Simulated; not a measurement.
Atom: P, net charge 0, quartet state.

Basis-set convergence of Hartree-Fock and CCSD correlation energies (hartree) with the program. Valence correlation only, unless marked. UHF or UKS for open shells. No spin-orbit coupling. No relativistic terms.

```
basis        functions       E(HF)  E(corr, CCSD)
-----------  ---------  ----------  -------------
def2-SVPD           24  -340.59804       -0.08572
def2-TZVPPD         48  -340.71001       -0.10147
def2-QZVPPD         76  -340.71905       -0.10541
```

Extrapolating the two largest sets (X = 3 and 4) as X^-3: E(corr) = (64·(-0.10541) - 27·(-0.10147))/37 = -0.1083 Eh, an estimate of the basis-set limit. The largest set recovers 97.3 % of it, the smallest 79.2 %.
